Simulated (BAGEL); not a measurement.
**NaSH (SMILES [Na][SH]) at B3LYP/def2-TZVPPD (density fitting with qzvpp-jkfit)**

What is the energy change on altering one bond length of NaSH at B3LYP/def2-TZVPPD (density fitting with qzvpp-jkfit)? 

The results are computed with BAGEL 1.2.2.

## 1. The system as given

NaSH has 3 atoms, charge 0, and is taken as a singlet. As SMILES, `[Na][SH]`. The coordinates come from a PBE0-D4/def2-TZVP relaxation.

Bond lengths: Na1–S2 2.475 Å, S2–H3 1.345 Å. Angles: Na1–S2–H3 93.6°.

## 2. A single-point energy at B3LYP/def2-TZVPPD (density fitting with qzvpp-jkfit)

Contents of input.json:

```json
{ "bagel" : [

{
  "title" : "molecule",
  "basis" : "def2-tzvppd.json",
  "df_basis" : "qzvpp-jkfit",
  "angstrom" : "true",
  "geometry" : [
    { "atom" : "Na", "xyz" : [    1.522800,   -0.206700,    0.802700 ] },
    { "atom" : "S", "xyz" : [   -0.548100,    0.679300,   -0.223400 ] },
    { "atom" : "H", "xyz" : [   -0.985700,   -0.537400,   -0.592500 ] }
  ]
},
{ "title" : "ks", "xc_func" : "b3lyp" },
{ "title" : "print", "file" : "orbitals.molden", "orbitals" : "true" }

]}
```

The basis set def2-TZVPPD is read from a file made from the Basis Set Exchange's data (not shown).

On the command line:

```
$ BAGEL_NUM_THREADS=1 BAGEL input.json > input.out
```

Standard output:

```text
* using 1 threads per process

  ===============================================================
  ===============================================================

  *** Geometry ***

  { "atom" : "Na", "xyz" : [      2.877675,     -0.390606,      1.516883 ] },
  { "atom" : "S", "xyz" : [     -1.035759,      1.283691,     -0.422165 ] },
  { "atom" : "H", "xyz" : [     -1.862703,     -1.015539,     -1.119663 ] },

  Number of auxiliary basis functions:      258

  Since a DF basis is specified, we compute 2- and 3-index integrals:
    o Being stored without compression. Storage requirement is 0.022 GB

  Number of basis functions:      103
  Number of electrons      :       28

    * METHOD: MOLECULE                             0.07

  *** Kohn-Sham DFT ***

    * Removing 3723 points whose weight is below 1.00e-10
    * Grid points: 40995

  === Nuclear Repulsion ===
    45.9389578958

       - DIIS with orbital gradients will be used.

  === KS iteration (b3lyp / def2-tzvppd.json) ===
      0       -501.50030086          0.24885271           0.13
      1       -455.01796977          0.36850588           0.13
      2       -418.34253425          0.37370231           0.13
      3       -539.06331241          0.09690441           0.13
      4       -500.42646554          0.17250588           0.13
      5       -560.08530200          0.04498804           0.13
      6       -560.27196271          0.04338181           0.12
      7       -561.02984279          0.01531429           0.12
      8       -561.13279683          0.00741999           0.12
      9       -561.16216621          0.00330911           0.12
     10       -561.16709238          0.00042025           0.12
     11       -561.16715369          0.00014161           0.13
     12       -561.16715945          0.00003319           0.12
     13       -561.16715993          0.00000227           0.13
     14       -561.16715993          0.00000061           0.13
     15       -561.16715993          0.00000024           0.13
     16       -561.16715993          0.00000006           0.13
     17       -561.16715993          0.00000001           0.13
     18       -561.16715993          0.00000001           0.13
    * SCF iteration converged.

    * Permanent dipole moment:
           (   -2.639877,     1.250378,    -1.294899) a.u.

    * METHOD: KS                                   2.55

    * METHOD: PRINT                                0.02

  ===============================================================
```

Wall time 2.8 s (1 thread of Arm Neoverse V2, shared host); peak memory 0.22 GiB.

## 3. The distorted shape

Contents of input.json:

```json
{ "bagel": [

{
  "title": "molecule",
  "basis": "def2-tzvppd.json",
  "df_basis": "qzvpp-jkfit",
  "angstrom": "true",
  "geometry": [
    { "atom": "Na", "xyz": [       1.741607,       0.401671,       0.987256 ] },
    { "atom": "S", "xyz": [      -0.329293,       1.287671,      -0.038844 ] },
    { "atom": "H", "xyz": [      -0.985700,      -0.537400,      -0.592500 ] }
  ]
},

{
  "title": "ks",
  "xc_func": "b3lyp"
},

{
  "title": "print",
  "file": "orbitals.molden",
  "orbitals": "true"
}

]}
```

The basis set def2-TZVPPD is read from a file made from the Basis Set Exchange's data (not shown).

On the command line:

```
$ BAGEL_NUM_THREADS=1 BAGEL input.json > input.out
```

Standard output:

```text
* using 1 threads per process

  ===============================================================
  ===============================================================

  *** Geometry ***

  { "atom" : "Na", "xyz" : [      3.291160,      0.759048,      1.865643 ] },
  { "atom" : "S", "xyz" : [     -0.622274,      2.433346,     -0.073405 ] },
  { "atom" : "H", "xyz" : [     -1.862703,     -1.015539,     -1.119663 ] },

  Number of auxiliary basis functions:      258

  Since a DF basis is specified, we compute 2- and 3-index integrals:
    o Being stored without compression. Storage requirement is 0.022 GB

  Number of basis functions:      103
  Number of electrons      :       28

    * METHOD: MOLECULE                             0.07

  *** Kohn-Sham DFT ***

    * Removing 3329 points whose weight is below 1.00e-10
    * Grid points: 41389

  === Nuclear Repulsion ===
    43.5953900474

       - DIIS with orbital gradients will be used.

  === KS iteration (b3lyp / def2-tzvppd.json) ===
      0       -501.07648322          0.23866657           0.13
      1       -455.23012193          0.34252781           0.13
      2       -417.34894969          0.35748066           0.13
      3       -540.05760154          0.09665155           0.13
      4       -501.17771709          0.15867165           0.13
      5       -560.04361282          0.03864845           0.13
      6       -560.08267387          0.04405853           0.14
      7       -561.02433236          0.00999510           0.14
      8       -561.07127043          0.00707773           0.14
      9       -561.08891617          0.00123332           0.13
     10       -561.08969046          0.00043503           0.13
     11       -561.08970545          0.00039428           0.13
     12       -561.08978020          0.00004342           0.13
     13       -561.08978098          0.00000850           0.13
     14       -561.08978101          0.00000143           0.13
     15       -561.08978101          0.00000082           0.13
     16       -561.08978102          0.00000012           0.14
     17       -561.08978102          0.00000005           0.14
     18       -561.08978102          0.00000002           0.13
     19       -561.08978102          0.00000001           0.13
     20       -561.08978102          0.00000000           0.13
    * SCF iteration converged.

    * Permanent dipole moment:
           (   -2.758061,     1.001398,    -1.385965) a.u.

    * METHOD: KS                                   2.95

    * METHOD: PRINT                                0.02

  ===============================================================
```

It took 3.3 s on 1 thread of Arm Neoverse V2, shared host; peak memory 0.22 GiB.

## 4. Summary of results

At B3LYP/def2-TZVPPD (density fitting with qzvpp-jkfit):

```
                                                         quantity          value
                                        first shape: total energy  -561.16716 Eh
                                       first shape: dipole moment         8.12 D
                                         first shape: HOMO energy       -5.11 eV
                                         first shape: LUMO energy       -1.97 eV
                                       first shape: HOMO–LUMO gap        3.15 eV
                                    distorted shape: total energy  -561.08978 Eh
                                   distorted shape: dipole moment         8.25 D
                                     distorted shape: HOMO energy       -5.27 eV
                                     distorted shape: LUMO energy       -2.08 eV
                                   distorted shape: HOMO–LUMO gap        3.18 eV
energy change with the S2–H3 bond stretched from 1.345 to 2.017 Å       2.106 eV
```

What this shows: One bond (distorted shape) is far stretched, which a spin-restricted single reference describes badly; a broken-symmetry solution may lie lower. With the S2–H3 bond stretched from 1.345 to 2.017 Å the energy rises by 2.11 eV (203 kJ/mol). The first shape isn't relaxed at this level, so the change isn't measured from a minimum. A restricted reference can't describe the breaking bond well at this length.
